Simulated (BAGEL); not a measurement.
**SiHCl (SMILES [SiH]Cl) at HF/6-31G(d) (density fitting with cc-pvqz-jkfit, spherical functions)**

What is the energy change on altering one bond length of SiHCl at HF/6-31G* (density fitting with cc-pvqz-jkfit, spherical functions)? 

Program for the calculation: BAGEL 1.2.2.

2 further runs of the same task are left out: 2 set aside as unsound or not needed.

## Step 1: The structure to begin with

The species is SiHCl (3 atoms), meant as a singlet with charge 0. As SMILES, `[SiH]Cl`. The shape is that of a PBE0-D4/def2-TZVP optimisation.

Bond lengths: Si1–Cl2 2.077 Å, Si1–H3 1.529 Å. Angles: Cl2–Si1–H3 94.7°.

## Step 2: A single-point energy at HF/6-31G(d) (density fitting with cc-pvqz-jkfit, spherical functions)

Input file job.json:

```json
{ "bagel" : [

{
  "title" : "molecule",
  "basis" : "6-31gs.json",
  "df_basis" : "cc-pvqz-jkfit",
  "angstrom" : "true",
  "geometry" : [
    { "atom" : "Si", "xyz" : [      -0.548300,       0.570970,      -0.233910 ] },
    { "atom" : "Cl", "xyz" : [       1.275420,       0.352820,       0.736230 ] },
    { "atom" : "H", "xyz" : [      -0.727130,      -0.923790,      -0.502320 ] }
  ]
},

{ "title" : "hf" },

{ "title" : "print", "file" : "orbitals.molden", "orbitals" : "true" }

]}
```

The basis set 6-31G* is read from a file made from the Basis Set Exchange's data (not shown).

Launch:

```console
$ BAGEL_NUM_THREADS=1 BAGEL job.json > job.out
```

Standard output:

```text
* using 1 threads per process

  ===============================================================
  ===============================================================

  *** Geometry ***

  { "atom" : "Si", "xyz" : [     -1.036137,      1.078977,     -0.442026 ] },
  { "atom" : "Cl", "xyz" : [      2.410194,      0.666733,      1.391273 ] },
  { "atom" : "H", "xyz" : [     -1.374077,     -1.745710,     -0.949247 ] },

  Number of auxiliary basis functions:      347

  Since a DF basis is specified, we compute 2- and 3-index integrals:
    o Being stored without compression. Storage requirement is 0.004 GB

  Number of basis functions:       38
  Number of electrons      :       32

    * METHOD: MOLECULE                             0.11

  *** RHF ***

  === Nuclear Repulsion ===
    68.8355159980

      * DIIS with orbital gradients will be used.

  === RHF iteration (6-31gs.json) ===
      0       -748.92446217          0.01193579           0.01
      1       -748.96156819          0.00476321           0.01
      2       -748.96740761          0.00101683           0.01
      3       -748.96794603          0.00019403           0.01
      4       -748.96796620          0.00006540           0.01
      5       -748.96796858          0.00002166           0.01
      6       -748.96796885          0.00000436           0.01
      7       -748.96796886          0.00000088           0.01
      8       -748.96796887          0.00000015           0.01
      9       -748.96796887          0.00000005           0.01
     10       -748.96796887          0.00000001           0.01
     11       -748.96796887          0.00000000           0.01
    * SCF iteration converged.

    * Permanent dipole moment:
           (    0.575668,     0.100494,     0.325586) a.u.

    * METHOD: HF                                   0.24

    * METHOD: PRINT                                0.00

  ===============================================================
```

It took 2.5 s on 1 thread of Intel Xeon 6975P-C (Granite Rapids), shared host; peak memory 0.14 GiB.

## Step 3: The distorted shape at the same level

Input file calc.json:

```json
{ "bagel" : [

{
  "title" : "molecule",
  "basis" : "6-31gs.json",
  "df_basis" : "cc-pvqz-jkfit",
  "angstrom" : true,
  "geometry" : [
    { "atom" : "Si", "xyz" : [      -1.095375,       0.636410,      -0.524930 ] },
    { "atom" : "Cl", "xyz" : [       1.275420,       0.352820,       0.736230 ] },
    { "atom" : "H", "xyz" : [      -1.274205,      -0.858350,      -0.793340 ] }
  ]
},

{
  "title" : "hf"
},

{
  "title" : "print",
  "file" : "orbitals.molden",
  "orbitals" : true
}

]}
```

The basis set 6-31G* is read from a file made from the Basis Set Exchange's data (not shown).

Launch:

```console
$ BAGEL_NUM_THREADS=1 BAGEL calc.json > calc.out
```

Standard output:

```text
* using 1 threads per process

  ===============================================================
  ===============================================================

  *** Geometry ***

  { "atom" : "Si", "xyz" : [     -2.069959,      1.202641,     -0.991974 ] },
  { "atom" : "Cl", "xyz" : [      2.410194,      0.666733,      1.391273 ] },
  { "atom" : "H", "xyz" : [     -2.407898,     -1.622046,     -1.499195 ] },

  Number of auxiliary basis functions:      347

  Since a DF basis is specified, we compute 2- and 3-index integrals:
    o Being stored without compression. Storage requirement is 0.004 GB

  Number of basis functions:       38
  Number of electrons      :       32

    * METHOD: MOLECULE                             0.12

  *** RHF ***

  === Nuclear Repulsion ===
    54.2877100931

      * DIIS with orbital gradients will be used.

  === RHF iteration (6-31gs.json) ===
      0       -748.83401008          0.01465490           0.02
      1       -748.89987290          0.00757682           0.02
      2       -748.91797500          0.00136753           0.02
      3       -748.91897797          0.00037158           0.02
      4       -748.91907698          0.00014567           0.02
      5       -748.91909379          0.00003907           0.02
      6       -748.91909495          0.00000826           0.01
      7       -748.91909499          0.00000253           0.01
      8       -748.91909500          0.00000065           0.01
      9       -748.91909500          0.00000015           0.01
     10       -748.91909500          0.00000004           0.01
     11       -748.91909500          0.00000002           0.01
     12       -748.91909500          0.00000001           0.01
    * SCF iteration converged.

    * Permanent dipole moment:
           (    2.100744,    -0.044245,     1.141167) a.u.

    * METHOD: HF                                   0.28

    * METHOD: PRINT                                0.00

  ===============================================================
```

It took 2.3 s on 1 thread of Intel Xeon 6975P-C (Granite Rapids), shared host; peak memory 0.14 GiB.

## Step 4: Results

At HF/6-31G* (density fitting with cc-pvqz-jkfit, spherical functions):

| quantity | value |
| --- | --- |
| first shape: total energy | -748.96797 Eh |
| first shape: dipole moment | 1.70 D |
| first shape: HOMO energy | -9.56 eV |
| first shape: LUMO energy | 0.14 eV |
| first shape: HOMO–LUMO gap | 9.69 eV |
| distorted shape: total energy | -748.91909 Eh |
| distorted shape: dipole moment | 6.08 D |
| distorted shape: HOMO energy | -10.41 eV |
| distorted shape: LUMO energy | -1.03 eV |
| distorted shape: HOMO–LUMO gap | 9.38 eV |
| energy change with the Si1–Cl2 bond stretched from 2.077 to 2.700 Å | 1.330 eV |

In words: With the Si1–Cl2 bond stretched from 2.077 to 2.700 Å the energy rises by 1.33 eV (31 kcal/mol). The first shape isn't relaxed at this level, so the change isn't measured from a minimum.
